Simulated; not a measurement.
Coupled-cluster diagnostics for diborane mono Me (CH₈B₂).

Geometry of the singlet (r2SCAN-D4/def2-TZVP):

```
atom   x (Å)   y (Å)   z (Å)
  B1  -0.057  -0.577  -0.015
  C2  -0.509   0.029   1.361
  H3  -0.105  -1.752  -0.228
  H4  -0.650   0.030  -1.052
  B5   0.550   0.432  -1.337
  H6   0.881  -0.078  -2.361
  H7   0.614   1.610  -1.166
  H8   1.169  -0.168  -0.367
  H9   0.077  -0.405   2.177
 H10  -1.551  -0.237   1.569
 H11  -0.418   1.116   1.418
```

Correlated methods freeze 3 core orbitals.

(1) Estimate the CCSD(T) correlation energy, the shares of MP2 and (T), T1 and the reference's ⟨S²⟩ for: charge 0, singlet, own geometry in def2-TZVPP; and the rough time on 4 threads of Arm Neoverse V1 on a shared host.

Answers

(1) 
```json
{"state": "charge 0, singlet, own geometry", "basis": "def2-TZVPP", "correlation (eV)": "-13.624", "MP2 share (%)": "87.3", "(T) share (%)": "3.3", "T1": "0.010", "⟨S²⟩ (pure)": "0.00 (0.00)", "wall time": "22 s"}
```
Customary marks for T1 are 0.02 (closed shells), 0.045 (open shells) and about 0.05 (3d metals). T1 stays under 0.02 throughout.
